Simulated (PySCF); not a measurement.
# OF2 (SMILES FOF): PBE0/cc-pVTZ

What is the vertical ionisation energy of OF2 at PBE0/cc-pVTZ? 

The results are computed with PySCF 2.14.0.

1 further run of the same task is left out (set aside as unsound or not needed).

## Step 1: The molecule

OF2 has 3 atoms, charge 0, and is taken as a singlet. SMILES: `FOF`. The coordinates come from a GFN2-xTB relaxation.

Bond lengths: F1–O2 1.366 Å, O2–F3 1.366 Å. Angles: F1–O2–F3 106.0°.

## Step 2: The energy at PBE0/cc-pVTZ

job.py reads:

```python
from pyscf import gto, dft

molecule = gto.M(
    atom=[
    ('F', (0.956190, -0.330530, 0.490900)),
    ('O', (0.000730, 0.544900, 0.060070)),
    ('F', (-0.956920, -0.214370, -0.550970)),
],
    max_memory=1860,
    verbose=3,
    basis='cc-pvtz',
)

mf = dft.RKS(molecule)
mf.xc = 'pbe0'
mf.grids.level = 5
mf.conv_tol = 1e-10
mf.kernel()
if not mf.converged:
    mf = mf.newton().run(mf.mo_coeff, mf.mo_occ)

e_final = mf.e_tot
print('E(%s) = %.9f' % ('PBE0', e_final))
```

On the command line:

```
$ OMP_NUM_THREADS=1 python job.py
```

What it wrote:

```text
converged SCF energy = -274.499641845293
E(PBE0) = -274.499641845
```

Wall time 8.1 s (1 thread of Arm Neoverse V2, shared host); peak memory 0.43 GiB.

## Step 3: The doublet cation, same level

input.xyz reads:

```xyz
3
F2O
F      0.956190    -0.330530     0.490900
O      0.000730     0.544900     0.060070
F     -0.956920    -0.214370    -0.550970
```

input.py reads:

```python
from pyscf import gto, dft

system = gto.M(
    atom='input.xyz',
    verbose=3,
    basis='cc-pvtz',
    spin=1,
    charge=1,
    max_memory=1860,
)

ks = dft.UKS(system, xc='pbe0')
ks.conv_tol = 1e-10
ks.grids.level = 5
ks.kernel()
if not ks.converged:
    ks = ks.newton().run(ks.mo_coeff, ks.mo_occ)

e_tot = ks.e_tot
print('E = %.10f Eh' % e_tot)
```

On the command line:

```
$ OMP_NUM_THREADS=1 python input.py
```

What it wrote:

```text
WARN: HOMO -0.300473840299325 >= LUMO -0.300473840299317

converged SCF energy = -274.024524631585  <S^2> = 0.75420932  2S+1 = 2.0042049
E = -274.0245246316 Eh
```

Run time: 17 s. Hardware: 1 thread of Arm Neoverse V2, shared host; peak memory 0.44 GiB.

## Step 4: Results

Level: PBE0/cc-pVTZ.

| quantity | value |
| --- | --- |
| singlet OF2: total energy | -274.49964 Eh |
| singlet OF2: dipole moment | 0.21 D |
| singlet OF2: HOMO energy | -9.41 eV |
| singlet OF2: LUMO energy | -1.56 eV |
| singlet OF2: HOMO–LUMO gap | 7.85 eV |
| doublet cation: total energy | -274.02452 Eh |
| doublet cation: HOMO energy (highest over α and β) | -21.85 eV |
| doublet cation: LUMO energy (lowest over α and β) | -16.42 eV |
| doublet cation: ⟨S²⟩ | 0.754 |
| vertical ionisation energy (to the doublet cation) | 12.929 eV |

What this shows: The vertical ionisation energy comes to 12.93 eV (298 kcal/mol). −ε(HOMO) before ionisation, 9.41 eV, is 3.52 eV below this ionisation energy. Mulliken charges (doublet cation) run from +0.23 on F3 to +0.53 on O2; they depend strongly on the basis.
